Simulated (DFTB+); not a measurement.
**CH2OS2 (SMILES O=CSS) at DFTB1**

What is the energy change on altering one bond length of CH2OS2 at DFTB1? 

The results are computed with DFTB+ 25.1.

9 further runs of the same task are left out: 9 set aside as unsound or not needed.

### Step 1. The molecule

CH2OS2 has 6 atoms, charge 0, and is taken as a singlet. SMILES: `O=CSS`. The shape is that of a GFN2-xTB optimisation. This is one conformer, not always the lowest.

Bond lengths: O1–C2 1.189 Å, C2–S3 1.771 Å, S3–S4 2.044 Å, C2–H5 1.097 Å, S4–H6 1.339 Å. Angles: O1–C2–S3 125.0°, C2–S3–S4 103.1°, O1–C2–H5 126.0°, S3–C2–H5 108.9°, S3–S4–H6 97.3°.

### Step 2. Energy and forces at DFTB1

Contents of mol.gen:

```
6 C
O C S H
   1  1      0.758770     -0.611410      1.245410
   2  2      0.959480     -0.579820      0.074280
   3  3      0.039630      0.387970     -1.088540
   4  3     -1.254340      1.432570      0.100420
   5  4      1.728790     -1.147550     -0.464290
   6  4     -2.232320      0.518240      0.132720
```

Contents of dftb_in.hsd:

```
# DFTB1 energy and gradient
Geometry = GenFormat {
  <<< "mol.gen"
}
Hamiltonian = DFTB {
  SCC = No
  SlaterKosterFiles = Type2FileNames {
    Prefix = "slakos/"
    Separator = ""
    Suffix = ".spl"
    LowerCaseTypeName = Yes
  }
  MaxAngularMomentum {
    O = "p"
    C = "p"
    S = "d"
    H = "s"
  }
  Filling = Fermi {
    Temperature [K] = 300
  }
}
Analysis {
  PrintForces = Yes
}
Options {
  WriteResultsTag = Yes
}
InputVersion = 25.1
```

The run is started by

```bash
dftb+ > output.log
```

Standard output:

```text
|  DFTB+ development version (commit: a23bfb2)

Reading input file 'dftb_in.hsd'
Parser version: 14

--------------------------------------------------------------------------------
Reading SK-files:
./slakos/oo.spl
./slakos/oc.spl
./slakos/os.spl
./slakos/oh.spl
./slakos/cc.spl
./slakos/cs.spl
./slakos/ch.spl
./slakos/ss.spl
./slakos/sh.spl
./slakos/hh.spl
Done.

Processed input in HSD format written to 'dftb_pin.hsd'

Starting initialization...
--------------------------------------------------------------------------------
OpenMP threads:              1
Chosen random seed:          370703010
Current stacksize:           unlimited
Mode:                        Static calculation
Self consistent charges:     No
Spin polarisation:           No
Nr. of up electrons:            12.000000
Nr. of down electrons:          12.000000
Periodic boundaries:         No
Electronic solver:           Relatively robust
Electronic temperature:              0.950045E-03 H      0.258520E-01 eV
Included shells:             O:  s, p
                             C:  s, p
                             S:  s, p, d
                             H:  s
Extra options:
                             Mulliken analysis
                             Force calculation
Force type                   original

--------------------------------------------------------------------------------

***  Geometry step: 0

Total Energy:                      -10.6637435751 H         -290.1752 eV
Extrapolated to 0K:                -10.6637435751 H         -290.1752 eV
Total Mermin free energy:          -10.6637435751 H         -290.1752 eV
Force related energy:              -10.6637435751 H         -290.1752 eV

--------------------------------------------------------------------------------
--------------------------------------------------------------------------------
--------------------------------------------------------------------------------
Missing                                +       0.00 (100.0%)       0.00 (100.0%)
Total                                  =       0.00 (100.0%)       0.00 (100.0%)
--------------------------------------------------------------------------------
```

detailed.out:

```text
Fermi distribution function

 Total charge:    -0.00000000

 Atomic gross charges (e)
 Atom           Charge
    1      -0.60017808
    2       0.59067576
    3      -0.06543367
    4      -0.21279303
    5       0.07327867
    6       0.21445035

Nr. of electrons (up):     24.00000000
Atom populations (up)
 Atom       Population
    1       6.60017808
    2       3.40932424
    3       6.06543367
    4       6.21279303
    5       0.92672133
    6       0.78554965

l-shell populations (up)
 Atom Sh.   l       Population
    1   1   0       1.76413354
    1   2   1       4.83604454
    2   1   0       1.14595361
    2   2   1       2.26337063
    3   1   0       1.80193224
    3   2   1       4.06716329
    3   3   2       0.19633814
    4   1   0       1.80548067
    4   2   1       4.26008266
    4   3   2       0.14722970
    5   1   0       0.92672133
    6   1   0       0.78554965

Orbital populations (up)
 Atom Sh.   l   m       Population  Label
    1   1   0   0       1.76413354  s
    1   2   1  -1       1.65636889  p_y
    1   2   1   0       1.47481807  p_z
    1   2   1   1       1.70485757  p_x
    2   1   0   0       1.14595361  s
    2   2   1  -1       0.71906668  p_y
    2   2   1   0       0.77634352  p_z
    2   2   1   1       0.76796043  p_x
    3   1   0   0       1.80193224  s
    3   2   1  -1       1.41041653  p_y
    3   2   1   0       1.33494622  p_z
    3   2   1   1       1.32180054  p_x
    3   3   2  -2       0.05369554  d_xy
    3   3   2  -1       0.02664556  d_yz
    3   3   2   0       0.06499188  d_z2
    3   3   2   1       0.01639032  d_xz
    3   3   2   2       0.03461485  d_x2-y2
    4   1   0   0       1.80548067  s
    4   2   1  -1       1.43878418  p_y
    4   2   1   0       1.59600568  p_z
    4   2   1   1       1.22529280  p_x
    4   3   2  -2      -0.00287275  d_xy
    4   3   2  -1       0.03093493  d_yz
    4   3   2   0       0.02697194  d_z2
    4   3   2   1       0.02886208  d_xz
    4   3   2   2       0.06333350  d_x2-y2
    5   1   0   0       0.92672133  s
    6   1   0   0       0.78554965  s

Fermi level:                        -0.1763363915 H           -4.7984 eV
Band energy:                       -10.9193193423 H         -297.1298 eV
TS:                                  0.0000000000 H            0.0000 eV
Band free energy (E-TS):           -10.9193193423 H         -297.1298 eV
Extrapolated E(0K):                -10.9193193423 H         -297.1298 eV
Output electrons (q):     24.0000000000

Energy H0:                         -10.9193193423 H         -297.1298 eV
Total Electronic energy:           -10.9193193423 H         -297.1298 eV
Repulsive energy:                    0.2555757672 H            6.9546 eV
Total energy:                      -10.6637435751 H         -290.1752 eV
Extrapolated to 0:                 -10.6637435751 H         -290.1752 eV
Total Mermin free energy:          -10.6637435751 H         -290.1752 eV
Force related energy:              -10.6637435751 H         -290.1752 eV

Non-constrained calculation

Non-SCC calculation

Total Forces
    1     -0.014111811649      0.000639440047      0.069756631321
    2      0.014712742858     -0.000687275447     -0.073477777407
    3     -0.003943548907      0.007370946880     -0.001293381473
    4      0.000119425471      0.006028656912     -0.000007516543
    5      0.012028999179     -0.010600624142      0.002497477211
    6     -0.008805806953     -0.002751144249      0.002524566891

Maximal derivative component:        0.734778E-01 au

Dipole moment:    0.04464998   -0.52668958   -1.24588614 au
Dipole moment:    0.11348894   -1.33871149   -3.16672696 Debye
```

It took 0.06 s on 1 thread of AMD EPYC 9R45 (Zen 5), shared host.

### Step 3. The distorted shape at the same level

Contents of mol.gen:

```
6 C
O C S H
   1  1      0.374150     -0.327571      1.514671
   2  2      0.574860     -0.295981      0.343541
   3  3     -0.344990      0.671809     -0.819279
   4  3     -1.638960      1.716409      0.369681
   5  4      1.728790     -1.147550     -0.464290
   6  4     -2.616940      0.802079      0.401981
```

Edit dftb_in.hsd of step 2 so:

```diff
@@ -12,3 +12,3 @@
   }
-  MaxAngularMomentum {
+  MaxAngularMomentum = {
     O = "p"
@@ -19,9 +19,9 @@
   Filling = Fermi {
-    Temperature [K] = 300
+    Temperature [Kelvin] = 300
   }
 }
-Analysis {
+Analysis = {
   PrintForces = Yes
 }
-Options {
+Options = {
   WriteResultsTag = Yes
```

The run is started by

```bash
dftb+ > run.log
```

Standard output:

```text
|  DFTB+ development version (commit: a23bfb2)

Reading input file 'dftb_in.hsd'
Parser version: 14

--------------------------------------------------------------------------------
Reading SK-files:
./slakos/oo.spl
./slakos/oc.spl
./slakos/os.spl
./slakos/oh.spl
./slakos/cc.spl
./slakos/cs.spl
./slakos/ch.spl
./slakos/ss.spl
./slakos/sh.spl
./slakos/hh.spl
Done.

Processed input in HSD format written to 'dftb_pin.hsd'

Starting initialization...
--------------------------------------------------------------------------------
OpenMP threads:              1
Chosen random seed:          370703078
Current stacksize:           unlimited
Mode:                        Static calculation
Self consistent charges:     No
Spin polarisation:           No
Nr. of up electrons:            12.000000
Nr. of down electrons:          12.000000
Periodic boundaries:         No
Electronic solver:           Relatively robust
Electronic temperature:              0.950045E-03 H      0.258520E-01 eV
Included shells:             O:  s, p
                             C:  s, p
                             S:  s, p, d
                             H:  s
Extra options:
                             Mulliken analysis
                             Force calculation
Force type                   original

--------------------------------------------------------------------------------

***  Geometry step: 0

Total Energy:                      -10.6053673548 H         -288.5867 eV
Extrapolated to 0K:                -10.6053673548 H         -288.5867 eV
Total Mermin free energy:          -10.6053673548 H         -288.5867 eV
Force related energy:              -10.6053673548 H         -288.5867 eV

--------------------------------------------------------------------------------
--------------------------------------------------------------------------------
--------------------------------------------------------------------------------
Missing                                +       0.00 (100.0%)       0.00 (100.0%)
Total                                  =       0.00 (100.0%)       0.00 (100.0%)
--------------------------------------------------------------------------------
```

detailed.out:

```text
Fermi distribution function

 Total charge:    -0.00000000

 Atomic gross charges (e)
 Atom           Charge
    1      -0.47063671
    2       0.62042557
    3       0.00259188
    4      -0.17921734
    5      -0.18768286
    6       0.21451946

Nr. of electrons (up):     24.00000000
Atom populations (up)
 Atom       Population
    1       6.47063671
    2       3.37957443
    3       5.99740812
    4       6.17921734
    5       1.18768286
    6       0.78548054

l-shell populations (up)
 Atom Sh.   l       Population
    1   1   0       1.76428647
    1   2   1       4.70635023
    2   1   0       1.20347465
    2   2   1       2.17609978
    3   1   0       1.79928961
    3   2   1       3.97524792
    3   3   2       0.22287059
    4   1   0       1.80571802
    4   2   1       4.23299014
    4   3   2       0.14050917
    5   1   0       1.18768286
    6   1   0       0.78548054

Orbital populations (up)
 Atom Sh.   l   m       Population  Label
    1   1   0   0       1.76428647  s
    1   2   1  -1       1.60670346  p_y
    1   2   1   0       1.47116627  p_z
    1   2   1   1       1.62848051  p_x
    2   1   0   0       1.20347465  s
    2   2   1  -1       0.67932412  p_y
    2   2   1   0       0.78774164  p_z
    2   2   1   1       0.70903402  p_x
    3   1   0   0       1.79928961  s
    3   2   1  -1       1.38805205  p_y
    3   2   1   0       1.28759394  p_z
    3   2   1   1       1.29960193  p_x
    3   3   2  -2       0.07262054  d_xy
    3   3   2  -1       0.02800403  d_yz
    3   3   2   0       0.06883624  d_z2
    3   3   2   1       0.01857028  d_xz
    3   3   2   2       0.03483950  d_x2-y2
    4   1   0   0       1.80571802  s
    4   2   1  -1       1.42574715  p_y
    4   2   1   0       1.59492667  p_z
    4   2   1   1       1.21231631  p_x
    4   3   2  -2      -0.00387915  d_xy
    4   3   2  -1       0.03106277  d_yz
    4   3   2   0       0.02079205  d_z2
    4   3   2   1       0.02923611  d_xz
    4   3   2   2       0.06329740  d_x2-y2
    5   1   0   0       1.18768286  s
    6   1   0   0       0.78548054  s

Fermi level:                        -0.1776592262 H           -4.8344 eV
Band energy:                       -10.8544766274 H         -295.3653 eV
TS:                                  0.0000000000 H            0.0000 eV
Band free energy (E-TS):           -10.8544766274 H         -295.3653 eV
Extrapolated E(0K):                -10.8544766274 H         -295.3653 eV
Output electrons (q):     24.0000000000

Energy H0:                         -10.8544766274 H         -295.3653 eV
Total Electronic energy:           -10.8544766274 H         -295.3653 eV
Repulsive energy:                    0.2491092725 H            6.7786 eV
Total energy:                      -10.6053673548 H         -288.5867 eV
Extrapolated to 0:                 -10.6053673548 H         -288.5867 eV
Total Mermin free energy:          -10.6053673548 H         -288.5867 eV
Force related energy:              -10.6053673548 H         -288.5867 eV

Non-constrained calculation

Non-SCC calculation

Total Forces
    1      0.009304421315     -0.009393539219      0.011300153952
    2      0.040870090035     -0.026508254495     -0.053887576530
    3      0.008007886639     -0.002746227079     -0.001817647467
    4      0.001668917390      0.004913378813     -0.000845876697
    5     -0.051110448480      0.036560183907      0.042699803232
    6     -0.008740866899     -0.002825541927      0.002551143510

Maximal derivative component:        0.538876E-01 au

Dipole moment:   -0.77940578    0.09845618   -0.74591803 au
Dipole moment:   -1.98105206    0.25025068   -1.89593466 Debye
```

Wall time 0.06 s (1 thread of AMD EPYC 9R45 (Zen 5), shared host).

### Step 4. Results

At DFTB1:

| quantity | value |
| --- | --- |
| first shape: total energy | -10.66374 Eh |
| first shape: dipole moment | 3.44 D |
| first shape: HOMO energy | -6.62 eV |
| first shape: LUMO energy | -2.98 eV |
| first shape: HOMO–LUMO gap | 3.63 eV |
| first shape: largest force on an atom | 3.854 eV/Å |
| distorted shape: total energy | -10.60537 Eh |
| distorted shape: dipole moment | 2.75 D |
| distorted shape: HOMO energy | -6.63 eV |
| distorted shape: LUMO energy | -3.04 eV |
| distorted shape: HOMO–LUMO gap | 3.59 eV |
| distorted shape: largest force on an atom | 3.907 eV/Å |
| energy change with the C2–H5 bond stretched from 1.097 to 1.646 Å | 1.588 eV |

**Reading.** With the C2–H5 bond stretched from 1.097 to 1.646 Å the energy rises by 1.59 eV (153 kJ/mol). The first shape isn't relaxed at this level, so the change isn't measured from a minimum. The largest force (first shape) is 3.85 eV/Å: the shape isn't a stationary point for this species at this level. The dipole (first shape) comes from point charges on the atoms alone, without atomic dipoles, so it is partial. Mulliken charges (first shape) run from -0.60 on O1 to +0.59 on C2. The dipole (distorted shape) comes from point charges on the atoms alone, without atomic dipoles, so it is partial.
